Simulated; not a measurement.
Program: an electronic-structure code.

Input file:

```yaml
crystal:
  periodic: [false, false, false]
  atoms:
    - { symbol: H, position_ang: [0.373719, -1.480564, 0.430903] }
    - { symbol: B, position_ang: [0.171734, -0.735505, 1.326403] }
    - { symbol: C, position_ang: [-0.204862, 0.859265, -1.47383] }
    - { symbol: F, position_ang: [-0.429226, 0.971301, -0.158075] }
    - { symbol: H, position_ang: [1.062186, -0.102931, 1.773363] }
    - { symbol: H, position_ang: [-0.88689, -0.718459, 1.847004] }
    - { symbol: H, position_ang: [0.822765, 0.969441, -1.756953] }
    - { symbol: H, position_ang: [-0.909426, 0.237351, -1.988816] }
magnetization:
  spin_polarized: true
  initial_magnetization: 1
basis:
  gaussian: { orbitals: def2-mTZVP }
hamiltonian:
  xc: { name: BHLYP }
  dispersion: d4
neb:
  order_check: false
  images: 7
  f_tol: 0.05
  max_iterations: 8
  final_atoms:
    - { symbol: H, position: [0.2477756, -0.93100934, -1.27008528] }
    - { symbol: B, position: [0.0620308, -0.45475088, 1.59812308] }
    - { symbol: C, position: [-0.01461845, 0.10983352, -1.16779152] }
    - { symbol: F, position: [-0.73934847, 0.24860581, 0.02552062] }
    - { symbol: H, position: [1.08309489, 0.13414298, 1.54172043] }
    - { symbol: H, position: [-0.84198535, -0.27490629, 2.32837549] }
    - { symbol: H, position: [0.86526359, 0.72917431, -1.09105614] }
    - { symbol: H, position: [-0.66221261, 0.4388089, -1.96480769] }
  initial_path: idpp
```

Launched with:

```bash
$ dft run input.yaml --threads 2 --pin off --max-ram 3072MiB --backend cpu --events-out ev --progress --plain --runs-dir out
```

Q: What does the program answer?

A: The input was rejected before any iteration.

```
Error: 8 input errors — fix all and re-run
  1. invalid value for `neb.final_atoms`: atom 0 takes position alone, and under basis.gaussian position_ang alone
  2. invalid value for `neb.final_atoms`: atom 1 takes position alone, and under basis.gaussian position_ang alone
  3. invalid value for `neb.final_atoms`: atom 2 takes position alone, and under basis.gaussian position_ang alone
  4. invalid value for `neb.final_atoms`: atom 3 takes position alone, and under basis.gaussian position_ang alone
  5. invalid value for `neb.final_atoms`: atom 4 takes position alone, and under basis.gaussian position_ang alone
  6. invalid value for `neb.final_atoms`: atom 5 takes position alone, and under basis.gaussian position_ang alone
  7. invalid value for `neb.final_atoms`: atom 6 takes position alone, and under basis.gaussian position_ang alone
  8. invalid value for `neb.final_atoms`: atom 7 takes position alone, and under basis.gaussian position_ang alone
```

The BHLYP-D4/def2-mTZVP path search behind this (8 atoms in its input) lasted 0.02 s of wall time on 2 threads of Arm Neoverse V2. The host was shared, so the time is rough. The program was a development build.
